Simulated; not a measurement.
C₃H₄OS, SMILES C=CSC=O, harmonic frequencies at the relaxed geometry

Computed with the DFT code, driven from Python.

At the Python prompt:
```pycon
>>> import dft as az
>>> from ase import Atoms
>>> from ase.thermochemistry import IdealGasThermo
>>> import numpy as np
>>> BASIS = "def2-SVP"
>>> XC = "pbe"
>>> GEOMETRY = """
... C     0.99420    0.08220    1.67950
... C     0.35740    0.23920    0.46940
... S    -0.62470   -1.03950   -0.20490
... C    -1.03710   -0.37540   -1.74340
... O    -0.80370    0.72170   -2.16320
... H     1.54030    0.95770    2.06670
... H     0.87850   -0.76480    2.28010
... H     0.52500    1.17670   -0.10690
... H    -1.74140   -1.04420   -2.29450
... """
>>> geometry = az.Crystal.molecule()
>>> for line in GEOMETRY.strip().splitlines():
...     symbol, *xyz = line.split()
...     geometry = geometry.atom(symbol, [float(v) for v in xyz])
...
>>> model = geometry.calculation().basis(gaussian=BASIS).functional(XC)
>>> symbols = [site.symbol for site in geometry.cartesian_sites]
>>> start = np.array([site.position_ang for site in geometry.cartesian_sites], dtype=float)
>>> r = model.relax(force_tolerance=0.003).run(threads=1, pin="off").report

>>> end = np.array(r["positions_ang"])
>>> print("final positions (A) and the move of each atom")
final positions (A) and the move of each atom
>>> for symbol, xyz, old in zip(symbols, end, start):
...     print(f"{symbol:2s} {xyz[0]:10.5f} {xyz[1]:10.5f} {xyz[2]:10.5f}   {np.linalg.norm(xyz - old):7.4f}")
...
C     0.97789    0.12744    1.69004    0.0492
C     0.37289    0.20327    0.49083    0.0446
S    -0.61336   -1.08848   -0.19430    0.0514
C    -1.08074   -0.32807   -1.75264    0.0650
O    -0.75859    0.77307   -2.13931    0.0724
H     1.57862    0.97561    2.05241    0.0446
H     0.90193   -0.75721    2.34152    0.0662
H     0.44103    1.08427   -0.17216    0.1409
H    -1.73117   -1.03629   -2.33359    0.0412
>>> # frequencies need a stationary point, so they are taken at the relaxed geometry
>>> minimum = az.Crystal.molecule()
>>> for symbol, place in zip(symbols, end):
...     minimum = minimum.atom(symbol, place.tolist())
...
>>> vibrating = (
...     minimum.calculation()
...     .basis(gaussian=BASIS)
...     .functional(XC)
...     .phonons(temperatures=(100, 500, 100))
... )
>>> vib = vibrating.run(threads=1, pin="off").report["vibrations"]
>>> sums = vib["harmonic_sums"]
>>> modes = [m["omega_inv_cm"] for m in sums["modes_at_gamma"] if m["rigid_motion"] == "no"]
>>> print("frequencies (1/cm):", " ".join(f"{w:.0f}" for w in modes))
frequencies (1/cm): 114 176 253 354 534 588 682 746 871 883 980 1000 1216 1310 1351 1620 1750 2892 3081 3099 3182
>>> print("imaginary modes:", sum(w < 0 for w in modes), " zero-point energy:", round(sums["zero_point_energy_ev"], 4), "eV")
imaginary modes: 0  zero-point energy: 1.6541 eV
>>> # rigid rotor and ideal gas, symmetry number taken as one
>>> gas = IdealGasThermo(vib_energies=[w / 8065.544 for w in modes if w > 0], geometry="linear" if len(modes) == 3 * len(symbols) - 5 else "nonlinear",
...                      atoms=Atoms(symbols, positions=end), symmetrynumber=1, spin=0.0)
>>> print(f"H(298 K) - E = {gas.get_enthalpy(298.15, verbose=False):.4f} eV")
H(298 K) - E = 1.8375 eV
>>> print(f"S(298 K, 1 bar) = {96485.33 * gas.get_entropy(298.15, 1e5, verbose=False):.1f} J/(mol K) with symmetry number 1")
S(298 K, 1 bar) = 319.3 J/(mol K) with symmetry number 1
>>> # all hydrogen replaced by deuterium
>>> heavier = vibrating.phonons(masses={"H": 2.014102}).run(threads=1, pin="off").report["vibrations"]["harmonic_sums"]
>>> print("deuterated (1/cm):", " ".join(f"{m['omega_inv_cm']:.0f}" for m in heavier["modes_at_gamma"] if m["rigid_motion"] == "no"))
deuterated (1/cm): 95 165 215 322 475 523 619 689 690 734 736 790 946 998 1018 1550 1718 2150 2242 2305 2372
>>> print("zero-point energy falls by", round(sums["zero_point_energy_ev"] - heavier["zero_point_energy_ev"], 4), "eV")
zero-point energy falls by 0.3305 eV
```

Caveats:
- The frequencies are harmonic and unscaled, in a modest basis. The result belongs to the one conformer reached from this start, and soft torsions count as harmonic oscillators.
- The entropy takes a symmetry number of 1; a symmetric molecule's is lower by R ln(sigma).
- Timing: 2.8 min on 1 thread of Arm Neoverse V2 (shared host), peak memory 0.25 GiB.

(Lines on the test bed's own set-up are left out of the output.)
